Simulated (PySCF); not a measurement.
Below is a simulated gas-phase C 1s photoelectron spectrum of `FCC1CC1`.

Every computed line was given a Gaussian of 0.8 eV full width at half maximum and an area set by the number of equivalent atoms; the highest printed point is 100. Theory: delta-SCF UKS SCAN, pcX-2 on the ionised atom, pcseg-1 elsewhere, spin-free X2C (PySCF 2.14.0).

(binding energy (eV), intensity): (289.8, 0), (289.9, 1), (290.0, 2), (290.1, 5), (290.2, 9), (290.3, 17), (290.4, 29), (290.5, 44), (290.6, 61), (290.7, 79), (290.8, 93), (290.9, 100), (291.0, 99), (291.1, 90), (291.2, 75), (291.3, 57), (291.4, 40), (291.5, 26), (291.6, 15), (291.7, 8), (291.8, 4), (291.9, 2), (292.0, 1), (292.1, 1), (292.2, 1), (292.3, 3), (292.4, 5), (292.5, 9), (292.6, 14), (292.7, 19), (292.8, 25), (292.9, 30), (293.0, 33), (293.1, 33), (293.2, 31), (293.3, 26), (293.4, 20), (293.5, 14), (293.6, 9), (293.7, 6), (293.8, 3), (293.9, 2), (294.0, 1), (294.1, 0), (294.2, 0)

How many maxima does the curve show, and how many computed lines lie under it?

The curve has 2 maxima (at 290.9 and 293.1 eV). Under it lie 3 lines from 3 inequivalent carbon sites. At this width some lines have no maximum of their own.

Decompose the envelope and assign each component. Numbering: `[F:1][CH2:2][CH:3]1[CH2:4][CH2:5]1`.

| position (eV) | relative area | line | atoms | environment |
| --- | --- | --- | --- | --- |
| 290.93 | 1 | C 1s | C3 | three-membered-ring carbon |
| 290.94 | 2 | C 1s | C4/C5 | three-membered-ring carbon |
| 293.06 | 1 | C 1s | C2 | sp3 C–F carbon |

What are the centre and the root-mean-square width of the whole band?

The area-weighted mean of the lines is 291.47 eV. Their own spread about it is 0.92 eV (rms) and each Gaussian has σ = 0.8/2.355 = 0.34 eV; the variances add, which gives 0.98 eV.

Lowest listed C 1s: C3, bonded to 3 C and H. Highest, 2.13 eV above it: C2, bonded to F, C and 2 H. Summing the Pauling electronegativity differences to the bonded atoms, each weighted by its formal bond order, gives -0.35 for the lowest site and +0.73 for the highest; no listed site has a larger sum than the highest. The smallest sum, -0.70, belongs to C4/C5, 0.01 eV above the lowest. The values 290.93 and 290.94 eV lie too close for their order to be trusted.

Shake-up satellites, vibrational structure and lifetime widths aren't simulated. Topologically equivalent atoms share the value of their first member; where this conformer doesn't relate them by symmetry, their own values could differ. The structure is a single PBE0-D3(BJ)/def2-SVP conformer in the gas phase; no vibrational or solvent corrections.

The values belong to the conformer `[F:1][CH2:2][CH:3]1[CH2:4][CH2:5]1`: F1–C2–C3–C4 -150°.

Cost: the PySCF run behind this (12 atoms in its input) took 32 s (wall time) on one thread of Arm Neoverse V1, with a peak memory of 0.62 GiB. The host was shared with other jobs, which can slow a run.
